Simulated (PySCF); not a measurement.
Job for PySCF: R-HF/STO-3G on HF, 2S+1 = 1, a spin state set in the input, which need not be the lowest, a point of a bond scan (R = 1.005 Å).

```python
from pyscf import gto, scf, dft, mp
from pyscf.data.elements import chemcore

mol = gto.M(
    atom='''
    H     0.00000000    0.00000000    0.00000000
    F     0.00000000    0.00000000    1.00503000
    ''',
    basis='sto-3g',
    charge=0, spin=0, verbose=3, max_memory=1800)
mf = scf.RHF(mol)
mf.conv_tol = 1e-8
mf.max_cycle = 100
mf.kernel()
if not mf.converged:
    mf = mf.newton().run(mf.mo_coeff, mf.mo_occ)
```

Program output:

```
converged SCF energy = -98.5699548455421
```

The run converged.

Cost: around 0.12 core-seconds (rough).
